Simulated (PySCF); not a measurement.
Gas-phase reaction: 2 CH3SiF3 → 2 SiHF + C2H4 + 4 F

Energies from PySCF (xtb for GFN2), thermal terms from the rigid-rotor harmonic-oscillator model, ideal gas at 1 bar. † marks an energy on the PBE0/def2-TZVP geometry and frequencies; other levels use their own. MP2 freezes the core. Open shells (unrestricted): F (multiplicity 2, electronic degeneracy 6); the rest are closed-shell singlets. GFN2 has no spin-polarisation term. Spin-orbit splitting is ignored; it lowers the true energy and changes the entropy of F. B3LYP is the form with VWN-RPA correlation. SiHF: computed as isolated molecules; such fragments, hydroxides, amides, oligomers or adducts are transient or little studied in the gas. MP2 isn't extrapolated to the basis-set limit; its ΔH°(298 K) is 2535.3 kJ in def2-SVP and 2715.4 kJ in def2-TZVPP. The harmonic model lacks anharmonicity and excited electronic states, which grow with temperature; levels with a mode under 35 cm⁻¹ are left out. Internal rotation in CH3SiF3 is treated as a harmonic vibration of one conformer, which makes the entropy rough.

ΔH° and ΔS° at 298 K: B3LYP/def2-TZVP† 2515 kJ, 709 J/K; GFN2-xTB 2223 kJ, 676 J/K; MP2/def2-SVP† 2535 kJ, 709 J/K; PBE0/def2-QZVP† 2573 kJ, 709 J/K; r2SCAN/def2-TZVP† 2640 kJ, 709 J/K.

Problem. With the heat capacities included, give log10 K (1 bar) at 500, 800, 1200, 1400, 2000 K from B3LYP/def2-TZVP†, GFN2-xTB, MP2/def2-SVP†, PBE0/def2-QZVP†, r2SCAN/def2-TZVP†.

Solution. 
```tsv
T (K)	B3LYP/def2-TZVP†	GFN2-xTB	MP2/def2-SVP†	PBE0/def2-QZVP†	r2SCAN/def2-TZVP†
500	-225.6	-196.9	-227.8	-231.8	-238.8
800	-127.1	-109.8	-128.5	-131.0	-135.3
1200	-72.5	-61.6	-73.4	-75.1	-78.0
1400	-57.0	-47.8	-57.7	-59.2	-61.7
2000	-29.1	-23.2	-29.6	-30.6	-32.4
```
